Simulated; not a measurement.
C4H5 (SMILES C1=CC[CH-]1), charge -1, singlet, geometry from GFN2-xTB (a gas-phase anion, which may not be bound at this level). Base run: B3LYP/def2-SV(P) run with an electronic-structure code.

Here is a job for the program.
Input:
```yaml
crystal:
  periodic: [false, false, false]
  atoms:
    - {symbol: C, position_ang: [-0.00335947, -0.71313637, 0.73014498]}
    - {symbol: C, position_ang: [0.05807930, 0.67991703, 0.79159473]}
    - {symbol: C, position_ang: [-0.05867858, -0.80712934, -0.66134835]}
    - {symbol: C, position_ang: [0.00338121, 0.71775244, -0.73487114]}
    - {symbol: H, position_ang: [-0.00697050, -1.47967539, 1.51496629]}
    - {symbol: H, position_ang: [-0.48704778, 1.36116449, 1.45853372]}
    - {symbol: H, position_ang: [0.48642934, -1.49244489, -1.32412223]}
    - {symbol: H, position_ang: [0.89376966, 1.13784104, -1.23176299]}
    - {symbol: H, position_ang: [-0.88271553, 1.20869220, -1.17073608]}
basis:
  gaussian:
    orbitals: def2-SV_P_.json
hamiltonian:
  xc: b3lyp
total_charge: -1
```
The basis file holds def2-SV(P) in the JSON format of the Basis Set Exchange.

Variants of this job, named by their change:

```csv
change,ΔE vs base (eV),<S^2>
base,0.00,0.000
charge = 0; multiplicity = 4,4.80,3.758
charge = -1; multiplicity = 3; reference = restricted open-shell,2.73,2.000
charge = 0; multiplicity = 2,0.05,0.790
charge = 0; multiplicity = 2; reference = restricted open-shell,0.17,0.750
charge = -1; multiplicity = 5; reference = restricted open-shell,8.69,6.000
charge = -1; multiplicity = 5,8.60,6.007
charge = -1; multiplicity = 3,2.67,2.007
charge = 0; multiplicity = 4; reference = restricted open-shell,4.89,3.750
charge = -2; multiplicity = 2,8.91,0.752
charge = 1; multiplicity = 1,8.56,0.000
reference = unrestricted,0.00,0.000
```

All states are at the same geometry, so the differences are vertical. Another spin state of an ion may lie lower. Anions depend strongly on diffuse functions, and one that lies above the neutral species isn't bound at this level. A row whose <S^2> is well above S(S+1) is a mixture of spin states.
